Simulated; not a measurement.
**fcc Ag: surface energy of the (100) face by level of theory**

No measured value is used here.

```
level (code)     value (J/m²)
---------------  ------------
LDA             1.30
PBE             0.83
PBEsol          1.12
r²SCAN          1.01
HSE06           0.90
```

Computed faces are unreconstructed. HSE06: exact exchange on metals is sensitive to the k mesh and can open a false gap. Values are at the level's own equilibrium cell; HSE06 at the r²SCAN cell. The program's density-functional and Hartree–Fock values are scalar-relativistic unless marked +SOC, with PAW data made under PBE.

The program is a quantum-chemistry and plane-wave code.
